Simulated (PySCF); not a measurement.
A series of substituents X on one scaffold: formyl-X. All species are isolated molecules in the gas phase. One relaxed conformer stands for each flexible species; it need not be the lowest. Strings in code marks are SMILES.

The numbers are results of PySCF 2.14.0 with B3LYP-D3(BJ)/def2-TZVP, not measurements. All candidates: neutral, multiplicity 1. B3LYP has the VWN-RPA correlation part, as in Gaussian. Delta-SCF ions had no search for a lower state. Excitations are Tamm–Dancoff values on a coarser integration grid. The basis has no diffuse functions, so Rydberg states are missing or too high.

```
Item                                       Value
--------------------------------------  --------
vertical ionisation energy (Delta-SCF)  10.30 eV
S1 excitation (TDA)                      5.71 eV
HOMO–LUMO gap                            7.62 eV
```

Q: Identify which member has these values.
(A) `NC=O`
(B) `CC=O`
(C) `[C-]#[N+]C=O`
(D) `O=[CH][GeH3]`

A: A, `NC=O`. The others give `[C-]#[N+]C=O`: 11.68 eV, 4.44 eV, 6.09 eV; `O=[CH][GeH3]`: 9.45 eV, 3.40 eV, 5.12 eV; `CC=O`: 10.16 eV, 4.37 eV, 6.31 eV
